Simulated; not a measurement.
Conformers of `CCC(=O)OC`, each relaxed with PBE0-D4/def2-TZVP. CBS adds the triple-zeta coupled-cluster correction to the MP2 limit.

Not all of them had a frequency check.

Conformer A:

Z-matrix (Å, degrees):
```
C
C 1 1.526
H 1 1.091 2 110.4
H 1 1.092 2 111.0 3 -119.8
H 1 1.092 2 110.8 3 119.7
C 2 1.502 1 110.8 3 -178.6
H 2 1.090 1 110.5 3 -59.9
H 2 1.092 1 110.1 3 60.4
O 6 1.342 2 111.4 1 -82.9
O 6 1.202 2 125.4 1 95.2
C 9 1.423 6 115.2 2 177.2
H 11 1.091 9 110.6 6 60.7
H 11 1.091 9 110.6 6 -59.8
H 11 1.088 9 105.9 6 -179.6
```

Conformer B:

Cartesian coordinates in Å:
```
C -0.918 -1.443 -1.521
C -0.089 -0.222 -1.184
C 0.010 0.029 0.295
O -0.484 -0.649 1.155
O 0.737 1.126 0.550
C 0.891 1.447 1.927
H -1.937 -1.341 -1.147
H -0.961 -1.589 -2.602
H -0.494 -2.341 -1.069
H -0.497 0.684 -1.644
H 0.932 -0.308 -1.570
H 1.500 2.348 1.958
H -0.079 1.626 2.393
H 1.389 0.634 2.459
```

Q: Which is lowest in electronic energy at CCSD(T)/CBS (frozen core, def2 sets), and by how much? (An estimate is asked.)

A: the program gave: B; A lies 3.3 kJ/mol higher.

Q: Give the energies relative to B (kJ/mol) with PBE-D4/def2-TZVPP, PBE0-D4/def2-TZVPP, ωB97M-V/def2-TZVPP, PBE/def2-TZVPP, CCSD/def2-TZVPP, SCS-MP2/def2-QZVPP, CCSD/CBS(def2). (An estimate is asked.)

A: The calculation gave: 
| level | A |
| --- | --- |
| PBE-D4/def2-TZVPP | 3.5 |
| PBE0-D4/def2-TZVPP | 3.9 |
| ωB97M-V/def2-TZVPP | 4.1 |
| PBE/def2-TZVPP | 3.7 |
| CCSD/def2-TZVPP | 3.5 |
| SCS-MP2/def2-QZVPP | 2.6 |
| CCSD/CBS(def2) | 3.6 |

Wall times of runs on species here (14 atoms): PBE-D4/def2-TZVPP single point (2 runs), 2.7 to 4.7 s each on 2 threads, plus one NVIDIA H100 GPU for one of the runs; PBE0-D4/def2-TZVP vibrational analysis, 2.1 min on one NVIDIA H100 GPU, with 2 threads. The processor was AMD EPYC 7R13 (where recorded). Some hosts and some GPUs were shared with other jobs. The program was a development build.
